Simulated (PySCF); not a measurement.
# C$_{3}$H$_{6}$ (charge 0, multiplicity 1)

These are B3LYP-D3(BJ)/def2-TZVP (PySCF) values and carry that method's errors. In this run the drawn structure [CH2]C[CH2] closed to cyclopropane (C1CC1), which the values below describe.

- HOMO: -8.13 eV
- dipole moment: 0.00 D
- LUMO: 1.37 eV
- HOMO–LUMO gap: 9.50 eV
- total energy: -117.9513 Ha
- cost: very roughly 17 core-seconds

Bond lengths (Å): C1–C2 1.503, C1–C3 1.503, C1–H4 1.082, C1–H5 1.082, C2–C3 1.503, C2–H6 1.082, C2–H7 1.082, C3–H8 1.082, C3–H9 1.082. Angles (°): C2–C1–C3 60.0, C2–C1–H4 118.1, C2–C1–H5 118.0, C3–C1–H4 118.1, C3–C1–H5 118.0, H4–C1–H5 114.2, C1–C2–C3 60.0, C1–C2–H6 118.1, C1–C2–H7 118.0, C3–C2–H6 118.1, C3–C2–H7 118.0, H6–C2–H7 114.2, C1–C3–C2 60.0, C1–C3–H8 118.1, C1–C3–H9 118.0, C2–C3–H8 118.1, C2–C3–H9 118.1, H8–C3–H9 114.2.
Charge 0, spin multiplicity 1.
